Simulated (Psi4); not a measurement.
# C4H6 (SMILES C=C1CC1): CCSD(T)/def2-SVP

What is the energy change on altering one bond length of C4H6 at CCSD(T)/def2-SVP? 

Program for the calculation: Psi4 1.11.

## (1) The structure to begin with

C4H6 has 10 atoms, charge 0, and is taken as a singlet. SMILES: `C=C1CC1`. Geometry: relaxed at PBE0-D4/def2-TZVP.

Bond lengths: C1–C2 1.314 Å, C2–C3 1.458 Å, C2–C4 1.458 Å, C3–C4 1.528 Å, C1–H5 1.085 Å, C1–H6 1.085 Å, C3–H7 1.085 Å, C3–H8 1.085 Å, C4–H9 1.085 Å, C4–H10 1.085 Å. Some angles: C1–C2–C3 148.4°, C1–C2–C4 148.4°, C3–C2–C4 63.2°, C2–C3–C4 58.4°, C2–C4–C3 58.4°, C2–C1–H5 121.2°, C2–C1–H6 121.2°, C2–C3–H7 118.7°, C2–C3–H8 118.7°, C4–C3–H7 117.7°.

## (2) The energy at CCSD(T)/def2-SVP

Input file input.in:

```
memory 2200 MB

molecule m {
  0 1
  C     -1.246550     0.749310    -0.827290
  C     -0.267200     0.160900    -0.177320
  C      0.559730    -1.024530     0.014480
  C      0.756050     0.233700     0.858730
  H     -1.784520     0.237140    -1.617880
  H     -1.546990     1.765000    -0.593050
  H      0.122140    -1.892780     0.496620
  H      1.316520    -1.257730    -0.727620
  H      1.642590     0.831980     0.674530
  H      0.448240     0.197000     1.898790
  symmetry c1
}

set basis def2-SVP
set puream true
set e_convergence 1e-09
set d_convergence 1e-08
set scf_type pk
set num_frozen_docc 4

e_tot, wfn = energy("ccsd(t)", return_wfn=True)
print_variables()
```

Started as:

```
$ psi4 -n 1 input.in input.out
```

input.out:

```text
[...]
  Running in c1 symmetry.
[...]
  Nuclear repulsion =  109.841328026257159
[...]
  Multiplicity = 1
[...]
  Nalpha       = 15
  Nbeta        = 15
[...]
    Number of basis functions: 86
[...]
   @RHF iter   1:  -154.68674170804042   -3.50057e-01   4.14428e-03 DIIS/ADIIS
[...]
   @RHF iter  11:  -154.77784988832573   -2.26237e-11   4.96909e-09 DIIS
[...]
    Orbital Energies [Eh]
    ---------------------
    Doubly Occupied:
       1A    -11.242781     2A    -11.237330     3A    -11.236843
       4A    -11.228531     5A     -1.147489     6A     -0.967222
       7A     -0.825160     8A     -0.723918     9A     -0.649010
      10A     -0.641479    11A     -0.597315    12A     -0.522160
      13A     -0.441902    14A     -0.425082    15A     -0.364319
[...]
  @RHF Final Energy:  -154.77784988832573
   => Energetics <=
    Nuclear Repulsion Energy =            109.8413280262571590
    One-Electron Energy =                -424.7372753692258129
    Two-Electron Energy =                 160.1180974546429354
    Total Energy =                       -154.7778498883257328
[...]
 Multipole Moments:
 ------------------------------------------------------------------------------------
     Multipole            Electronic (a.u.)      Nuclear  (a.u.)        Total (a.u.)
 ------------------------------------------------------------------------------------
 L = 1.  Multiply by 2.5417464519 to convert [e a0] to [Debye]
 Dipole X            :         -0.3035752            0.4120741            0.1084990
 Dipole Y            :          0.1832206           -0.2484925           -0.0652719
 Dipole Z            :         -0.2014008            0.2734950            0.0720941
 Magnitude           :                                                    0.1457052
[...]
      * MP2 total energy                      = -155.317545826443791
[...]
      * CCSD total energy                     = -155.360442670035155
[...]
      * CCSD(T) total energy                  = -155.381154449455295
[...]
```

It took 38 s on 1 thread of Intel Xeon at 2.60GHz (Ice Lake), shared host; peak memory 0.57 GiB.

## (3) The distorted shape, same level

Input file c4h6.xyz:

```xyz
10
C4H6
C     -1.115291     1.009748    -0.971912
C     -0.135941     0.421338    -0.321942
C      0.690989    -0.764092    -0.130142
C      0.887309     0.494138     0.714108
H     -1.653261     0.497578    -1.762502
H     -1.415731     2.025438    -0.737672
H      0.122140    -1.892780     0.496620
H      1.447779    -0.997292    -0.872242
H      1.773849     1.092418     0.529908
H      0.579499     0.457438     1.754168
```

Input file calc.py:

```python
import psi4

psi4.set_memory('2200 MB')
psi4.set_num_threads(1)
psi4.core.set_output_file('psi4.out', False)

with open('c4h6.xyz') as f:
    atoms = ''.join(f.readlines()[2:])
molecule = psi4.geometry('0 1\n' + atoms + 'symmetry c1')

psi4.set_options({
    'puream': True,
    'e_convergence': 1e-09,
    'd_convergence': 1e-08,
    'scf_type': 'pk',
    'num_frozen_docc': 4,
})

energy_value = psi4.energy("ccsd(t)/def2-SVP")
print('E =', round(energy_value, 9))
for k, v in sorted(psi4.core.scalar_variables().items()):
    print(f'{k:45s} {v:18.10f}')
```

Started as:

```
$ python calc.py
```

psi4.out:

```text
[...]
  Running in c1 symmetry.
[...]
  Nuclear repulsion =  108.714692115461602
[...]
  Multiplicity = 1
[...]
  Nalpha       = 15
  Nbeta        = 15
[...]
    Number of basis functions: 86
[...]
   @RHF iter   1:  -154.63697571282546   -4.69268e-01   4.21022e-03 ADIIS/DIIS
[...]
   @RHF iter  12:  -154.73582812861900   -3.52429e-12   4.56673e-09 DIIS
[...]
    Orbital Energies [Eh]
    ---------------------
    Doubly Occupied:
       1A    -11.267392     2A    -11.245966     3A    -11.240751
       4A    -11.231986     5A     -1.148187     6A     -0.969008
       7A     -0.811596     8A     -0.717767     9A     -0.646952
      10A     -0.624226    11A     -0.597655    12A     -0.491041
      13A     -0.443920    14A     -0.423025    15A     -0.363733
[...]
  @RHF Final Energy:  -154.73582812861900
   => Energetics <=
    Nuclear Repulsion Energy =            108.7146921154616024
    One-Electron Energy =                -422.4546299116080945
    Two-Electron Energy =                 159.0041096675274730
    Total Energy =                       -154.7358281286190049
[...]
 Multipole Moments:
 ------------------------------------------------------------------------------------
     Multipole            Electronic (a.u.)      Nuclear  (a.u.)        Total (a.u.)
 ------------------------------------------------------------------------------------
 L = 1.  Multiply by 2.5417464519 to convert [e a0] to [Debye]
 Dipole X            :         -0.1881299            0.3027902            0.1146603
 Dipole Y            :          0.5237548           -0.4653286            0.0584262
 Dipole Z            :         -0.3596685            0.3939047            0.0342362
 Magnitude           :                                                    0.1331642
[...]
      * MP2 total energy                      = -155.279750000539366
[...]
      * CCSD total energy                     = -155.323717552826565
[...]
      * CCSD(T) total energy                  = -155.345340724027182
```

The script printed:

```text
E = -155.345340724
(T) CORRECTION ENERGY                              -0.0216231712
CC D1 DIAGNOSTIC                                    0.0316679795
CC D2 DIAGNOSTIC                                    0.1914691265
CC NEW D1 DIAGNOSTIC                                0.0316679795
CC T1 DIAGNOSTIC                                    0.0099167710
CCSD CORRELATION ENERGY                            -0.5878894242
CCSD DOUBLES ENERGY                                -0.5878894242
CCSD ITERATIONS                                    16.0000000000
CCSD OPPOSITE-SPIN CORRELATION ENERGY              -0.4715451704
CCSD SAME-SPIN CORRELATION ENERGY                  -0.1163442538
CCSD SINGLES ENERGY                                 0.0000000000
CCSD TOTAL ENERGY                                -155.3237175528
CCSD(T) CORRELATION ENERGY                         -0.6095125954
CCSD(T) TOTAL ENERGY                             -155.3453407240
CURRENT CORRELATION ENERGY                         -0.6095125954
CURRENT ENERGY                                   -155.3453407240
CURRENT REFERENCE ENERGY                         -154.7358281286
DD SOLVATION ENERGY                                 0.0000000000
HF KINETIC ENERGY                                 153.6409986552
HF POTENTIAL ENERGY                              -308.3768267838
HF TOTAL ENERGY                                  -154.7358281286
HF VIRIAL RATIO                                     2.0071258940
MP2 CORRELATION ENERGY                             -0.5439218719
MP2 DOUBLES ENERGY                                 -0.5439218719
MP2 OPPOSITE-SPIN CORRELATION ENERGY               -0.4155076715
MP2 SAME-SPIN CORRELATION ENERGY                   -0.1284142005
MP2 SINGLES ENERGY                                 -0.0000000000
MP2 TOTAL ENERGY                                 -155.2797500005
NUCLEAR REPULSION ENERGY                          108.7146921155
ONE-ELECTRON ENERGY                              -422.4546299116
PCM POLARIZATION ENERGY                             0.0000000000
PE ENERGY                                           0.0000000000
SCF ITERATION ENERGY                             -154.7358281286
SCF ITERATIONS                                     12.0000000000
SCF TOTAL ENERGY                                 -154.7358281286
TWO-ELECTRON ENERGY                               159.0041096675
```

Run time: 41 s. Hardware: 1 thread of Intel Xeon at 2.60GHz (Ice Lake), shared host; peak memory 0.57 GiB.

## (4) Summary of results

Level: CCSD(T)/def2-SVP, 4 core orbitals frozen.

| quantity | value |
| --- | --- |
| first shape: total energy | -155.38115 Eh |
| first shape: HOMO energy (Hartree–Fock orbitals) | -9.91 eV |
| first shape: LUMO energy (Hartree–Fock orbitals) | 4.23 eV |
| first shape: HOMO–LUMO gap (Hartree–Fock orbitals) | 14.14 eV |
| first shape: correlation energy (4 core orbitals frozen) | -603.3 mEh |
| first shape: (T) correction | -20.71 mEh |
| first shape: T1 diagnostic | 0.009 |
| distorted shape: total energy | -155.34534 Eh |
| distorted shape: HOMO energy (Hartree–Fock orbitals) | -9.90 eV |
| distorted shape: LUMO energy (Hartree–Fock orbitals) | 3.61 eV |
| distorted shape: HOMO–LUMO gap (Hartree–Fock orbitals) | 13.51 eV |
| distorted shape: correlation energy (4 core orbitals frozen) | -609.5 mEh |
| distorted shape: (T) correction | -21.62 mEh |
| distorted shape: T1 diagnostic | 0.010 |
| energy change with the C3–H7 bond stretched from 1.085 to 1.411 Å | 0.975 eV |

What this shows: With the C3–H7 bond stretched from 1.085 to 1.411 Å the energy rises by 0.97 eV (22.5 kcal/mol). The first shape isn't relaxed at this level, so the change isn't measured from a minimum. The triples (first shape) make up 3.4 % of the correlation energy. The triples (distorted shape) make up 3.5 % of the correlation energy.
